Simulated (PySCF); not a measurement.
**triplet CH2N2: levels of theory compared**

Aim: a comparison of 6 runs (UHF/STO-3G, UHF/3-21G, U-wB97X/def2-TZVP, UB2PLYP/def2-TZVP, UBHLYP/def2-TZVP, UCAM-B3LYP/def2-TZVP) of triplet CH2N2. The job is set up through a Python script.

The calculation is run with PySCF 2.14.0.

1 further run of the same task is left out (set aside as unsound or not needed).

**1. The system as given**

CH2N2: 5 atoms, total charge 0, spin state triplet. As SMILES of the parent species, `N=C=N`. Geometry: relaxed at PBE0-D4/def2-TZVP. That shape belongs to the parent species and isn't relaxed for this state.

Bond lengths: N1–C2 1.217 Å, C2–N3 1.217 Å, N1–H4 1.010 Å, N3–H5 1.010 Å. Angles: N1–C2–N3 171.2°, C2–N1–H4 119.5°, C2–N3–H5 119.5°.

**2. A single-point energy at UHF/STO-3G (run 1)**

File job.py:

```python
from pyscf import gto

mol = gto.M(
    atom='''
N   -1.223010  -0.197100  -0.034990
C   -0.008090  -0.139620  -0.075660
N    1.197320  -0.245880  -0.204970
H   -1.767940   0.622550  -0.262140
H    1.801730  -0.039940   0.577760
''',
    spin=2,
    verbose=3,
    max_memory=1860,
    basis='sto-3g',
)

mf = mol.UHF()
mf.conv_tol = 1e-10
mf.kernel()
if not mf.converged:
    mf = mf.newton().run(mf.mo_coeff, mf.mo_occ)

etot = mf.e_tot
print('E(%s) = %.9f' % ('HF', etot))
```

On the command line:

```
$ OMP_NUM_THREADS=1 python job.py
```

The program printed:

```text
WARN: HOMO 0.219074464671308 >= LUMO -0.252641461731285

converged SCF energy = -145.757304319853  <S^2> = 2.002537  2S+1 = 3.0016908
E(HF) = -145.757304320
```

Run time: 0.6 s. Hardware: 1 thread of Arm Neoverse V2, shared host; peak memory 0.12 GiB.

**3. The energy at UHF/3-21G (run 2)**

File run.py:

```python
from pyscf import gto, scf

mol = gto.M(
    atom='''
N     -2.311154    -0.372465    -0.066122
C     -0.015288    -0.263844    -0.142977
N      2.262607    -0.464646    -0.387337
H     -3.340922     1.176449    -0.495373
H      3.404776    -0.075476     1.091808
''',
    unit='bohr',
    charge=0,
    spin=2,
    max_memory=1860,
    basis='3-21g',
    verbose=3,
)

hf = scf.UHF(mol)
hf.conv_tol = 1e-10
hf.kernel()
if not hf.converged:
    hf = hf.newton().run(hf.mo_coeff, hf.mo_occ)

energy = hf.e_tot
print('Final energy', energy)
```

On the command line:

```
$ OMP_NUM_THREADS=1 python run.py
```

The program printed:

```text
WARN: HOMO 0.127735354181588 >= LUMO -0.298008004595929

converged SCF energy = -146.862750031369  <S^2> = 2.0084133  2S+1 = 3.0056036
Final energy -146.8627500313686
```

Wall time 0.52 s (1 thread of Arm Neoverse V2, shared host); peak memory 0.1 GiB.

Runs 3 to 5 aren't shown in full; the table further down has their settings and results.

**4. A single-point energy at UCAM-B3LYP/def2-TZVP (run 6)**

File input.py:

```python
from pyscf import gto, dft

molecule = gto.M(
    atom='''
N     -2.311154    -0.372465    -0.066122
C     -0.015288    -0.263844    -0.142977
N      2.262607    -0.464646    -0.387337
H     -3.340922     1.176449    -0.495373
H      3.404776    -0.075476     1.091808
''',
    verbose=4,
    max_memory=1860,
    unit='bohr',
    basis='def2-tzvp',
    spin=2,
)

ks = dft.UKS(molecule)
ks.xc = 'cam-b3lyp'
ks.conv_tol = 1e-10
ks.grids.level = 5
ks.kernel()
if not ks.converged:
    ks = ks.newton().run(ks.mo_coeff, ks.mo_occ)

e_final = ks.e_tot
print(f'total energy: {e_final:.8f} hartree')
```

On the command line:

```
$ OMP_NUM_THREADS=1 python input.py
```

The program printed:

```text
PySCF version 2.14.0

[INPUT] num. atoms = 5
[INPUT] num. electrons = 22
[INPUT] charge = 0
[INPUT] spin (= nelec alpha-beta = 2S) = 2
[INPUT] symmetry False subgroup None
[INPUT] Mole.unit = bohr
[INPUT] Symbol           X                Y                Z      unit          X                Y                Z       unit  Magmom
[INPUT]  1 N     -1.223010027727  -0.197099989865  -0.034990255540 AA   -2.311154000000  -0.372465000000  -0.066122000000 Bohr   0.0
[INPUT]  2 C     -0.008090061201  -0.139620232038  -0.075660170086 AA   -0.015288000000  -0.263844000000  -0.142977000000 Bohr   0.0
[INPUT]  3 N      1.197320061668  -0.245880074345  -0.204969913346 AA    2.262607000000  -0.464646000000  -0.387337000000 Bohr   0.0
[INPUT]  4 H     -1.767939785861   0.622550000610  -0.262140102505 AA   -3.340922000000   1.176449000000  -0.495373000000 Bohr   0.0
[INPUT]  5 H      1.801729867487  -0.039940179171   0.577759912300 AA    3.404776000000  -0.075476000000   1.091808000000 Bohr   0.0

[... 48 lines left out ...]
[... the frontier-level lines of each cycle are left out ...]
[... 17 lines left out ...]
[... 17 lines left out ...]
[... 17 lines left out ...]
[... 17 lines left out ...]
[... 17 lines left out ...]
[... 17 lines left out ...]
[... 17 lines left out ...]
[... 17 lines left out ...]
[... 5 lines left out ...]

cycle= 27 E= -148.55830991559  delta_E= -2.63e-09  |g|= 1.91e-06  |ddm|= 0.00128


cycle= 28 E= -148.558309916539  delta_E= -9.49e-10  |g|= 1.59e-06  |ddm|= 0.000833


cycle= 29 E= -148.558309916803  delta_E= -2.64e-10  |g|= 9.09e-07  |ddm|= 0.00045


cycle= 30 E= -148.558309916868  delta_E= -6.51e-11  |g|= 7.24e-07  |ddm|= 0.000209


Extra cycle  E= -148.55830991687  delta_E= -2.22e-12  |g|= 6.45e-07  |ddm|= 5.54e-06
converged SCF energy = -148.55830991687  <S^2> = 2.0058358  2S+1 = 3.003888
total energy: -148.55830992 hartree
```

It took 71 s on 1 thread of Arm Neoverse V2, shared host; peak memory 0.56 GiB.

**5. Overview of the runs**

```csv
run,level,integration grid,frozen core orbitals,energy (Eh),dipole moment (D),HOMO energy (eV),LUMO energy (eV),wall time
1,UHF/STO-3G,–,–,-145.757304,1.08,-3.22,3.91,0.6 s
2,UHF/3-21G,–,–,-146.862750,1.27,-5.05,0.88,0.52 s
3,U-wB97X/def2-TZVP,5,–,-148.577349,1.15,-4.55,-2.94,48 s
4,UB2PLYP/def2-TZVP,5,3,-148.504003,1.10,-3.47,-3.32,37 s
5,UBHLYP/def2-TZVP,5,–,-148.538440,1.11,-3.49,–,34 s
6,UCAM-B3LYP/def2-TZVP,5,–,-148.558310,1.12,-3.66,–,71 s
```

**6. What came out**

| quantity | value |
| --- | --- |
| run 6: total energy | -148.55831 Eh |
| run 6: dipole moment | 1.12 D |
| run 6: HOMO energy (highest over α and β) | -3.66 eV |
| run 6: ⟨S²⟩ | 2.006 |

**Reading.** The dipole moment (its size) runs from 1.08 D (UHF/STO-3G) to 1.27 D (UHF/3-21G). Totals of different functionals can't be ranked against each other. In run 1 the basis is minimal, so the values are rough. All runs together took 3.2 min, the longest 71 s.
